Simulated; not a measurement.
Input (CCSD(T)/aug-cc-pVDZ):

Input:
```yaml
crystal:
  periodic: [false, false, false]
  atoms:
    - {symbol: C, position_ang: [-0.06202131, -0.12897927, 0.24357143]}
    - {symbol: C, position_ang: [-0.00836144, -0.78607026, -0.96303711]}
    - {symbol: C, position_ang: [-0.01037813, 0.73506140, -0.97201260]}
    - {symbol: C, position_ang: [-0.03390126, -0.02224928, 1.59714360]}
    - {symbol: H, position_ang: [0.77768823, -1.43566092, -1.33626297]}
    - {symbol: H, position_ang: [0.90443913, 1.34040822, -1.07804562]}
    - {symbol: H, position_ang: [-0.89271719, 1.26925688, -1.34476163]}
    - {symbol: H, position_ang: [0.07922200, -0.89460119, 2.23650899]}
    - {symbol: H, position_ang: [-0.18065935, 0.93402158, 2.08856936]}
basis:
  gaussian:
    orbitals: aug-cc-pVDZ
total_charge: -1
magnetization: {spin_polarized: false}
correlation: {method: ccsd_t, electrons: outside_noble_gas}
output: {forces: true}
```

Output:

```
Functional definition: HF
integrals: 0.33 GiB planned
1375 factors; integrals over basis functions are off by at most 4.5e-4 eV
mean field: 0.51 GiB planned
mean field evaluation 1: about -4195.2523 eV, gradient 2.5e1 eV
mean field evaluation 2: about -4195.2525 eV, gradient 2.5e1 eV
mean field evaluation 4: about -4197.4178 eV, gradient 3.4e0 eV
mean field evaluation 8: about -4197.4640 eV, gradient 9.9e-2 eV
mean field evaluation 16: about -4197.4598 eV, gradient 7.4e-1 eV
mean field -4197.46420336 eV, -154.2539643300 hartree, gradient 2.4e-6 eV, S^2 0.000000; 0 other end points of the search recorded, 0 dependent functions left out
4 core orbitals not correlated
reference -4197.46420336 eV, -154.2539643300 hartree; 11, 11 occupied and 122, 122 virtual orbitals, 1375 factors
densities: 1.88 GiB planned
second order -15.79418307 eV of doubles, -0.00000000 eV of singles
coupled cluster: 0.99 GiB planned
cycle   1  -16.10667034 eV  change   -3.1e-1 eV  update   1.0e-1
cycle   2  -16.54698264 eV  change   -4.4e-1 eV  update   3.1e-2
cycle   3  -16.65735122 eV  change   -1.1e-1 eV  update   1.8e-2
cycle   4  -16.65455785 eV  change    2.8e-3 eV  update   5.8e-3
cycle   5  -16.65214923 eV  change    2.4e-3 eV  update   3.6e-3
cycle   6  -16.65254797 eV  change   -4.0e-4 eV  update   1.6e-3
cycle   7  -16.65215137 eV  change    4.0e-4 eV  update   8.9e-4
cycle   8  -16.65192194 eV  change    2.3e-4 eV  update   4.8e-4
cycle   9  -16.65207376 eV  change   -1.5e-4 eV  update   2.3e-4
cycle  10  -16.65216708 eV  change   -9.3e-5 eV  update   1.1e-4
cycle  11  -16.65208747 eV  change    8.0e-5 eV  update   4.9e-5
cycle  12  -16.65210452 eV  change   -1.7e-5 eV  update   2.5e-5
cycle  13  -16.65210958 eV  change   -5.1e-6 eV  update   1.3e-5
cycle  14  -16.65211416 eV  change   -4.6e-6 eV  update   7.3e-6
cycle  15  -16.65211918 eV  change   -5.0e-6 eV  update   3.6e-6
cycle  16  -16.65211933 eV  change   -1.5e-7 eV  update   1.6e-6
perturbative correction -0.75200123 eV, -0.0276355355 hartree
the calculation of the forces begins
Total energy: -4214.86832392 eV, -154.8935539638 hartree
Atom 0 at    -0.062021    -0.128979     0.243571 Å, force    -0.145189     0.187872     0.231872 eV/Å
Atom 1 at    -0.008361    -0.786070    -0.963037 Å, force    -0.233582    -0.976778    -0.955823 eV/Å
Atom 2 at    -0.010378     0.735061    -0.972013 Å, force    -0.048193     0.647830    -0.345342 eV/Å
Atom 3 at    -0.033901    -0.022249     1.597144 Å, force     0.059511     0.047123     0.909700 eV/Å
Atom 4 at     0.777688    -1.435661    -1.336263 Å, force     0.342926    -0.306399    -0.180559 eV/Å
Atom 5 at     0.904439     1.340408    -1.078046 Å, force     0.386184     0.190001    -0.043429 eV/Å
Atom 6 at    -0.892717     1.269257    -1.344762 Å, force    -0.340953     0.166755    -0.122167 eV/Å
Atom 7 at     0.079222    -0.894601     2.236509 Å, force     0.045015    -0.417577     0.286580 eV/Å
Atom 8 at    -0.180659     0.934022     2.088569 Å, force    -0.065719     0.461173     0.219168 eV/Å
Dipole moment:     0.202675     0.264442     0.009020 e Å
```

It need not be the lowest isomer of its formula. Whether it binds its extra electron was not tested at this geometry.
